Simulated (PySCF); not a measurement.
Gas-phase reaction: HF + 2 C₂HF₃ = 3 CHF + CF₄

Computed with PySCF (xtb for GFN2) and rigid-rotor harmonic-oscillator thermochemistry at 1 bar. † marks an energy on the PBE0/def2-TZVP geometry and frequencies; other levels use their own. MP2 and CCSD(T) freeze the core. All species are closed-shell singlets. B3LYP is the form with VWN-RPA correlation. CHF: computed as isolated molecules; such fragments, hydroxides, amides, oligomers or adducts are transient or little studied in the gas. MP2 isn't extrapolated to the basis-set limit; its ΔH°(298 K) is 793.7 kJ in def2-SVP and 820.8 kJ in def2-TZVPP. CCSD(T) isn't extrapolated to the basis-set limit; its ΔH°(298 K) is 730.2 kJ in def2-SVP and 752.6 kJ in def2-TZVPP. The harmonic model lacks anharmonicity and excited electronic states, which grow with temperature; levels with a mode under 35 cm⁻¹ are left out.

```csv
level,"ΔE electronic, kJ","ΔH°(298 K), kJ","ΔS°(298 K), J/K","ΔG°(1000 K), kJ"
B3LYP/def2-TZVP†,809,778,174,608
CCSD(T)/def2-SVP†,762,730,174,560
CCSD(T)/def2-TZVPP†,784,753,174,583
GFN2-xTB,929,903,168,739
HF/def2-TZVP†,664,632,174,462
MP2/def2-SVP†,825,794,174,624
MP2/def2-TZVPP†,852,821,174,651
PBE/def2-SVP,849,818,172,651
PBE/def2-TZVP†,860,828,174,658
PBE0/def2-TZVP,853,821,174,651
ωB97M-V/def2-TZVP†,787,755,174,585
```
ΔH° is lowest at HF/def2-TZVP† and highest at GFN2-xTB. No reference value is set beside these.
